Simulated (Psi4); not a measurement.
**SiH4S (sulfanylsilane) at AQCC/def2-TZVP**

Aim: the energy change on altering one bond length of SiH4S (sulfanylsilane) at AQCC/def2-TZVP, from 2 runs. 

The calculation is run with Psi4 1.11.

3 further runs of the same task are left out: 1 that didn't finish, 2 set aside as unsound or not needed.

## (1) The system as given

SiH4S: 6 atoms, total charge 0, spin state singlet. SMILES: `[SiH3]S`. The coordinates come from a PBE0-D4/def2-TZVP relaxation.

Bond lengths: Si1–S2 2.137 Å, Si1–H3 1.485 Å, Si1–H4 1.482 Å, Si1–H5 1.485 Å, S2–H6 1.344 Å. Angles: Si1–S2–H6 94.7°, S2–Si1–H3 111.6°, S2–Si1–H4 104.8°, S2–Si1–H5 111.6°, H3–Si1–H4 110.0°, H3–Si1–H5 108.8°, H4–Si1–H5 110.0°.

## (2) A single-point energy at AQCC/def2-TZVP

The input, input.dat:

```
memory 1600 mb

molecule {
  Si
  S 1 2.137184
  H 1 1.484975 2 111.62558
  H 1 1.482135 3 109.95689 2 115.92603
  H 1 1.484933 4 109.9684 3 -119.76762
  H 2 1.343672 1 94.74753 4 179.90006
  symmetry c1
  no_reorient
  no_com
}

set basis def2-TZVP
set scf_type pk
set freeze_core true

result, w = energy("aqcc", return_wfn=True)
print_variables()
```

Started as:

```console
$ psi4 input.dat output.dat -n 1
```

output.dat, shortened:

```text
[...]
  Running in c1 symmetry.
[...]
  Nuclear repulsion =   89.238630159350436
[...]
  Multiplicity = 1
[...]
  Nalpha       = 17
  Nbeta        = 17
[...]
    Number of basis functions: 98
[...]
   @RHF iter   1:  -688.79200746938955   -4.23777e-01   2.86820e-03 DIIS/ADIIS
[...]
   @RHF iter  11:  -688.83734532038341   -1.93268e-12   2.44512e-09 DIIS
[...]
    Orbital Energies [Eh]
    ---------------------
    Doubly Occupied:
       1A    -91.950104     2A    -68.798930     3A     -8.956774
       4A     -6.638083     5A     -6.637363     6A     -6.636622
       7A     -6.146997     8A     -4.253633     9A     -4.253110
      10A     -4.252869    11A     -0.973244    12A     -0.715478
      13A     -0.559555    14A     -0.504141    15A     -0.488334
      16A     -0.452079    17A     -0.380015
[...]
  @RHF Final Energy:  -688.83734532038341
   => Energetics <=
    Nuclear Repulsion Energy =             89.2386301593504356
    One-Electron Energy =               -1130.9572877024399986
    Two-Electron Energy =                 352.8813122227062422
    Total Energy =                       -688.8373453203834060
[...]
 Multipole Moments:
 ------------------------------------------------------------------------------------
     Multipole            Electronic (a.u.)      Nuclear  (a.u.)        Total (a.u.)
 ------------------------------------------------------------------------------------
 L = 1.  Multiply by 2.5417464519 to convert [e a0] to [Debye]
 Dipole X            :         -0.6553924            0.9569354            0.3015430
 Dipole Y            :         -0.3616351            0.5281782            0.1665430
 Dipole Z            :          3.0129416           -3.3201100           -0.3071685
 Magnitude           :                                                    0.4615379
[...]
      * SCS-MP2 total energy:                 -689.142321409420
[...]
      * MP2 total energy:                     -689.132746997305
[...]
```

Wall time 7.8 s (1 thread of Intel Xeon 6975P-C (Granite Rapids), shared host); peak memory 0.83 GiB.

## (3) The distorted shape at the same level

The input, input.inp:

```
memory 1.6 GB

molecule {
  0 1
  Si     2.020164    -0.547045    -0.727595
  S      3.097264    -0.296245     1.101205
  H     -1.629800    -0.074300    -0.241600
  H      2.298564    -1.941945    -1.144095
  H      2.489764     0.397555    -1.772695
  H      2.716064     0.979655     1.280705
  symmetry c1
  no_reorient
  no_com
}

set globals {
  basis       def2-TZVP
  scf_type    pk
  freeze_core true
}

E, wfn = energy('aqcc', return_wfn=True)
```

Started as:

```console
$ psi4 input.inp input.out -n 1
```

input.out, shortened:

```text
[...]
  Running in c1 symmetry.
[...]
  Nuclear repulsion =   84.905866467864129
[...]
  Multiplicity = 1
[...]
  Nalpha       = 17
  Nbeta        = 17
[...]
    Number of basis functions: 98
[...]
   @RHF iter   1:  -688.56935710117409   -4.90084e-01   2.74737e-03 DIIS/ADIIS
[...]
   @RHF iter  12:  -688.61291998487809   -8.86757e-12   7.10316e-09 DIIS
[...]
    Orbital Energies [Eh]
    ---------------------
    Doubly Occupied:
       1A    -91.998830     2A    -68.884924     3A     -9.004308
       4A     -6.685324     5A     -6.684732     6A     -6.684006
       7A     -6.227604     8A     -4.333558     9A     -4.332783
      10A     -4.332336    11A     -1.013439    12A     -0.734938
      13A     -0.593826    14A     -0.534763    15A     -0.498640
      16A     -0.431888    17A     -0.269014
[...]
  @RHF Final Energy:  -688.61291998487809
   => Energetics <=
    Nuclear Repulsion Energy =             84.9058664678641293
    One-Electron Energy =               -1120.5477474100025574
    Two-Electron Energy =                 347.0289609572602103
    Total Energy =                       -688.6129199848782036
[...]
 Multipole Moments:
 ------------------------------------------------------------------------------------
     Multipole            Electronic (a.u.)      Nuclear  (a.u.)        Total (a.u.)
 ------------------------------------------------------------------------------------
 L = 1.  Multiply by 2.5417464519 to convert [e a0] to [Debye]
 Dipole X            :       -156.2904001          158.1948548            1.9044547
 Dipole Y            :         24.7441651          -24.6374650            0.1067001
 Dipole Z            :        -10.7337459           10.4979294           -0.2358165
 Magnitude           :                                                    1.9219631
[...]
      * SCS-MP2 total energy:                 -688.954944200375
[...]
      * MP2 total energy:                     -688.940648034400
[...]
```

Run time: 8.7 s. Hardware: 1 thread of Intel Xeon 6975P-C (Granite Rapids), shared host; peak memory 0.83 GiB.

## (4) Results

At AQCC/def2-TZVP, 10 core orbitals frozen:

```
                                                          quantity          value
                                         first shape: total energy  -689.17370 Eh
                  first shape: HOMO energy (Hartree–Fock orbitals)      -10.34 eV
                  first shape: LUMO energy (Hartree–Fock orbitals)        3.05 eV
                first shape: HOMO–LUMO gap (Hartree–Fock orbitals)       13.39 eV
         first shape: correlation energy (10 core orbitals frozen)     -336.4 mEh
                                     distorted shape: total energy  -689.02798 Eh
              distorted shape: HOMO energy (Hartree–Fock orbitals)       -7.32 eV
              distorted shape: LUMO energy (Hartree–Fock orbitals)       -1.67 eV
            distorted shape: HOMO–LUMO gap (Hartree–Fock orbitals)        5.65 eV
     distorted shape: correlation energy (10 core orbitals frozen)     -415.1 mEh
energy change with the Si1–H3 bond stretched from 1.485 to 3.712 Å       3.965 eV
```

In words: One bond (distorted shape) is far stretched, which a spin-restricted single reference describes badly; a broken-symmetry solution may lie lower. With the Si1–H3 bond stretched from 1.485 to 3.712 Å the energy rises by 3.97 eV (383 kJ/mol). The first shape isn't relaxed at this level, so the change isn't measured from a minimum. A restricted reference can't describe the breaking bond well at this length.
